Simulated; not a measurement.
# CH₄BN, SMILES B1CN1: harmonic frequencies at the relaxed geometry

Computed with an electronic-structure code, Python API.

`freq_ch4bn.py`:
```python
# -*- coding: utf-8 -*-
"""Harmonic frequencies of CH4BN at its relaxed geometry."""

import dft as az
from ase import Atoms
from ase.thermochemistry import IdealGasThermo
import numpy as np


def main():
    geometry_ang = [
        ("B", [-0.7193, -0.4762, -0.4113]),
        ("C", [0.1808, 0.6228, 0.2142]),
        ("N", [0.4495, -0.7397, 0.4646]),
        ("H", [-1.7965, -0.6924, -0.75]),
        ("H", [0.9022, 1.1072, -0.4997]),
        ("H", [-0.2202, 1.1622, 1.1058]),
        ("H", [1.2648, -1.0519, -0.1692]),
    ]
    mol = az.Crystal.molecule()
    for symbol, xyz in geometry_ang:
        mol = mol.atom(symbol, xyz)

    base = (
        mol.calculation()
        .basis(gaussian="6-31G*")
        .functional("CAM-B3LYP")  # exchange and correlation
    )
    symbols = [site.symbol for site in mol.cartesian_sites]
    start = np.array([site.position_ang for site in mol.cartesian_sites], dtype=float)
    def progress(event):
        if event["event"] == "relax_step":
            row = event["data"]
            print(f"step {row['step']:3d}  E = {row['lagrangian_ev']:.6f} eV  max force {row['allowed_force_max_ev_ang']:.4f} eV/A")


    rep = base.relax(force_tolerance=0.003).session().plan().execute(on_event=progress).report
    end = np.array(rep["positions_ang"])

    print("bond        before    after (A)")
    for i, j in [(0, 1), (0, 2), (0, 3), (1, 2), (1, 4), (1, 5), (2, 6)]:
        d0, d1 = (np.linalg.norm(xyz[i] - xyz[j]) for xyz in (start, end))
        print(f"{symbols[i]}{i}-{symbols[j]}{j}".ljust(10), f"{d0:8.4f} {d1:8.4f}")

    # frequencies need a stationary point, so they are taken at the relaxed geometry
    minimum = az.Crystal.molecule()
    for symbol, xyz in zip(symbols, end):
        minimum = minimum.atom(symbol, xyz.tolist())
    vibrating = (
        minimum.calculation()
        .basis(gaussian="6-31G*")  # atom-centred Gaussian functions
        .functional("CAM-B3LYP")  # exchange and correlation
        .phonons(temperatures=(200, 600, 100))
    )
    vib = vibrating.run(threads=1, backend="cpu").report["vibrations"]
    sums = vib["harmonic_sums"]
    modes = [m["omega_inv_cm"] for m in sums["modes_at_gamma"] if m["rigid_motion"] == "no"]
    print("frequencies (1/cm):", " ".join(f"{w:.0f}" for w in modes))
    print("imaginary modes:", sum(w < 0 for w in modes), " zero-point energy:", round(sums["zero_point_energy_ev"], 4), "eV")
    # rigid rotor and ideal gas, symmetry number taken as one
    gas = IdealGasThermo(vib_energies=[w / 8065.544 for w in modes if w > 0], geometry="linear" if len(modes) == 3 * len(symbols) - 5 else "nonlinear",
                         atoms=Atoms(symbols, positions=end), symmetrynumber=1, spin=0.0)
    print(f"H(298 K) - E = {gas.get_enthalpy(298.15, verbose=False):.4f} eV")
    print(f"S(298 K, 1 bar) = {96485.33 * gas.get_entropy(298.15, 1e5, verbose=False):.1f} J/(mol K) with symmetry number 1")

    # all hydrogen replaced by deuterium
    heavier = vibrating.phonons(masses={"H": 2.014102}).run(threads=1, backend="cpu").report["vibrations"]["harmonic_sums"]
    print("deuterated (1/cm):", " ".join(f"{m['omega_inv_cm']:.0f}" for m in heavier["modes_at_gamma"] if m["rigid_motion"] == "no"))
    print("zero-point energy falls by", round(sums["zero_point_energy_ev"] - heavier["zero_point_energy_ev"], 4), "eV")


if __name__ == "__main__":
    main()
```

Running `python freq_ch4bn.py` prints:
```text
step   1  E = -3264.390245 eV  max force 3.4440 eV/A
step   2  E = -3265.040922 eV  max force 2.1291 eV/A
step   3  E = -3265.295710 eV  max force 1.3295 eV/A
step   4  E = -3265.361982 eV  max force 0.7179 eV/A
step   5  E = -3265.414236 eV  max force 0.7506 eV/A
step   6  E = -3265.487824 eV  max force 0.4393 eV/A
step   7  E = -3265.505608 eV  max force 0.2785 eV/A
step   8  E = -3265.512633 eV  max force 0.0530 eV/A
step   9  E = -3265.512741 eV  max force 0.0294 eV/A
step  10  E = -3265.512743 eV  max force 0.0290 eV/A
step  11  E = -3265.512939 eV  max force 0.0076 eV/A
step  12  E = -3265.512946 eV  max force 0.0038 eV/A
step  13  E = -3265.512946 eV  max force 0.0018 eV/A
bond        before    after (A)
B0-C1        1.5522   1.5665
B0-N2        1.4842   1.3438
B0-H3        1.1497   1.1833
C1-N2        1.4111   1.4714
C1-H4        1.1246   1.0920
C1-H5        1.1166   1.0920
N2-H6        1.0788   1.0059
frequencies (1/cm): 328 765 781 932 970 981 1039 1150 1201 1476 1590 2797 3099 3163 3697
imaginary modes: 0  zero-point energy: 1.4859 eV
H(298 K) - E = 1.6095 eV
S(298 K, 1 bar) = 253.2 J/(mol K) with symmetry number 1
deuterated (1/cm): 248 582 595 708 770 827 875 915 1056 1174 1429 2116 2248 2355 2727
zero-point energy falls by 0.3313 eV
```

What to keep in mind:
- Total energies depend on the basis set; only differences at equal settings carry meaning.
- The frequencies are harmonic and unscaled, in a modest basis. The result belongs to the one conformer reached from this start, and soft torsions count as harmonic oscillators.
- The entropy takes a symmetry number of 1; a symmetric molecule's is lower by R ln(sigma).
- Finished in 64 s on 1 thread of Intel(R) Xeon(R) 6975P-C (Granite Rapids), with other jobs on the host, peak memory 0.26 GiB.

(A comment or docstring line of the script was reworded after the run, the code is as it ran; lines on the test bed's own set-up are left out of the output.)
